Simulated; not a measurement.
Coupled-cluster run, C4H5ClO, SMILES `C=C(C)C(=O)Cl`.

```yaml
crystal:
  periodic: [false, false, false]
  atoms:
    - {symbol: C, position_ang: [-0.482697, -1.246350, -0.718714]}
    - {symbol: C, position_ang: [-0.110105, -0.114919, -0.121336]}
    - {symbol: C, position_ang: [1.019023, -0.023903, 0.849261]}
    - {symbol: C, position_ang: [-0.903964, 1.090674, -0.484320]}
    - {symbol: O, position_ang: [-1.815742, 1.139941, -1.237424]}
    - {symbol: Cl, position_ang: [-0.369371, 2.585299, 0.340731]}
    - {symbol: H, position_ang: [0.034114, -2.177740, -0.519373]}
    - {symbol: H, position_ang: [-1.310494, -1.258615, -1.416494]}
    - {symbol: H, position_ang: [0.679290, 0.339857, 1.821275]}
    - {symbol: H, position_ang: [1.786353, 0.671350, 0.502300]}
    - {symbol: H, position_ang: [1.473593, -1.005595, 0.984082]}
basis:
  gaussian: {orbitals: def2-SVP}
correlation: {method: ccsd_t}
```

```sh
$ dft run in.yaml --threads 4 --pin off --events-out ev --progress --plain --max-ram 10444MiB
```

The program prints (abridged):

```
Functional definition: HF
1131 factors; integrals over basis functions are off by at most 1.4e-3 eV
mean field evaluation 1: about -18728.1726 eV, gradient 4.2e1 eV
mean field evaluation 2: about -18728.3224 eV, gradient 4.2e1 eV
mean field evaluation 4: about -18732.4774 eV, gradient 5.0e0 eV
mean field evaluation 8: about -18732.5772 eV, gradient 5.1e-1 eV
mean field evaluation 16: about -18732.5799 eV, gradient 1.2e-6 eV
mean field -18732.57986086 eV, -688.4096124880 hartree, gradient 1.2e-6 eV, S^2 0.000000; 0 other end points of the search recorded, 0 dependent functions left out; unrestricted orbitals would lower it
10 core orbitals not correlated: weight in the atoms' cores, before any rotation towards them, 1.000 or more for the frozen orbitals, at most 0.000 for the correlated occupied ones
reference -18732.57986086 eV, -688.4096124880 hartree; 17, 17 occupied and 86, 86 virtual orbitals, 1131 factors
second order -23.15995984 eV of doubles, -0.00000000 eV of singles
cycle   1  -23.58943615 eV  change   -4.3e-1 eV  update   1.2e-1
cycle   2  -24.22392500 eV  change   -6.3e-1 eV  update   4.0e-2
cycle   3  -24.41281190 eV  change   -1.9e-1 eV  update   2.2e-2
cycle   4  -24.40914859 eV  change    3.7e-3 eV  update   5.8e-3
cycle   5  -24.40857890 eV  change    5.7e-4 eV  update   2.7e-3
cycle   6  -24.40936052 eV  change   -7.8e-4 eV  update   8.3e-4
cycle   7  -24.40885892 eV  change    5.0e-4 eV  update   3.7e-4
cycle   8  -24.40881599 eV  change    4.3e-5 eV  update   9.9e-5
cycle   9  -24.40884180 eV  change   -2.6e-5 eV  update   3.6e-5
perturbative correction -0.87350190 eV, -0.0321006026 hartree
Total energy: -18757.86220456 eV, -689.3387214820 hartree
```

Run time 6.5 s (4 threads of an Arm Neoverse V2 on a shared host); peak host memory 0.61 GiB.

The correlation energy is -25.282 eV, 3.5 % of it from (T); the T1 diagnostic reads 0.0141.
